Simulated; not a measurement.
A nudged elastic band was laid between two geometries of CH2F + CH4O (10 atoms, charge 0, multiplicity 2).

All numbers below come from an electronic-structure code, UKS PBE-D4/def2-SVP.

* movable images: 5
* climbing image: yes
* spring: 5.0 eV/Å²
* optimiser: quadratic models (default)
* start path: through a guess of the saddle point
* force threshold: 0.05 eV/Å
* iteration limit: 60
* end points: relaxed

First end point:

```xyz
10
Properties=species:S:1:pos:R:3
H -0.466 -0.810 0.013
O 0.258 -1.339 0.431
C 1.295 -0.442 0.752
C -1.466 0.641 -0.886
F -0.604 1.653 -0.737
H 0.997 0.347 1.487
H 2.115 -1.029 1.216
H 1.726 0.083 -0.136
H -1.493 0.200 -1.898
H -2.362 0.695 -0.243
```

Last end point:

```xyz
10
Properties=species:S:1:pos:R:3
H -1.140 -0.442 -0.277
O 0.487 -1.455 0.676
C 1.399 -0.501 0.932
C -1.407 0.443 -0.900
F -0.337 1.333 -0.908
H 1.335 -0.046 1.960
H 2.461 -0.763 0.677
H 1.127 0.368 0.251
H -1.624 0.117 -1.939
H -2.300 0.946 -0.471
```

**Question.** What changes between the two ends?

**Answer.** Bonds broken: H1–O2. Bonds formed: H1–C4. CH2F + CH4O becomes CH3F + CH3O.

**Question.** What energy profile does the band end with?

**Answer.** The run converged. The highest image is number 3 of 0 to 6, 4.1 kcal/mol above the first end and 4.0 kcal/mol above the last; the last end lies 0.1 kcal/mol above the first. A vibrational analysis at the climbing image gives one clearly imaginary mode, 956i cm⁻¹: a first-order saddle point.

```json
{"image": "0", "path coordinate (Å)": "0.00", "energy (kcal/mol)": "0.0", "H1–O2 (Å)": "0.99", "H1–C4 (Å)": "1.98"}
{"image": "1", "path coordinate (Å)": "0.39", "energy (kcal/mol)": "0.0", "H1–O2 (Å)": "0.99", "H1–C4 (Å)": "2.01"}
{"image": "2", "path coordinate (Å)": "0.79", "energy (kcal/mol)": "0.3", "H1–O2 (Å)": "1.00", "H1–C4 (Å)": "1.78"}
{"image": "3", "path coordinate (Å)": "1.18", "energy (kcal/mol)": "4.1", "H1–O2 (Å)": "1.25", "H1–C4 (Å)": "1.28"}
{"image": "4", "path coordinate (Å)": "1.70", "energy (kcal/mol)": "1.8", "H1–O2 (Å)": "1.74", "H1–C4 (Å)": "1.13"}
{"image": "5", "path coordinate (Å)": "2.22", "energy (kcal/mol)": "0.4", "H1–O2 (Å)": "2.06", "H1–C4 (Å)": "1.11"}
{"image": "6", "path coordinate (Å)": "2.74", "energy (kcal/mol)": "0.1", "H1–O2 (Å)": "2.14", "H1–C4 (Å)": "1.11"}
```

**Question.** What is the geometry of the highest image?

**Answer.** 
```xyz
10
Properties=species:S:1:pos:R:3
H -0.653 -0.472 -0.198
O 0.206 -1.215 0.335
C 1.245 -0.409 0.771
C -1.310 0.456 -0.787
F -0.477 1.522 -0.925
H 1.014 0.207 1.678
H 2.093 -1.085 1.042
H 1.644 0.274 -0.022
H -1.595 0.029 -1.772
H -2.169 0.693 -0.124
```

**Question.** What are the harmonic wavenumbers there?

**Answer.** 956i, 36, 101, 128, 288, 373, 625, 1052, 1081, 1094, 1121, 1136, 1152, 1188, 1338, 1372, 1401, 1444, 1472, 2860, 2926, 2948, 2968, 3079 cm⁻¹.

The run took 110 s on 2 threads of Arm Neoverse V2, with other jobs on the host, peak memory 0.18 GiB.
